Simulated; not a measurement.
Input file:

```yaml
crystal:
  periodic: [false, false, false]
  atoms:
    - { symbol: Si, position_ang: [-0.277494, -0.789241, -0.275915] }
    - { symbol: Cl, position_ang: [1.345384, -2.045163, -0.538884] }
    - { symbol: H, position_ang: [-0.733411, -0.261642, -1.526251] }
    - { symbol: C, position_ang: [0.184392, 0.877953, 0.390134] }
    - { symbol: H, position_ang: [-1.304775, -1.537607, 0.477191] }
    - { symbol: H, position_ang: [0.65356, 0.919465, 1.377626] }
    - { symbol: H, position_ang: [-0.72777, 1.485308, 0.424129] }
    - { symbol: H, position_ang: [0.860015, 1.351026, -0.327928] }
basis:
  gaussian: { orbitals: "6-31G*" }
hamiltonian:
  xc: cam_b3lyp
relax:
  f_tol: 0.03
  max_steps: 50
```

Launched with:

```bash
$ dft run input.yaml --threads 2 --pin off --max-ram 3072MiB --backend cpu --events-out ev --progress --plain --runs-dir out
```

Hardware: 2 threads of Intel(R) Xeon(R) 6975P-C (Granite Rapids), with other jobs on the host.

Question: Roughly how long does this run take, and how much memory?

Answer: 7.1 s, with a peak of 0.15 GiB, for 6 ionic steps.
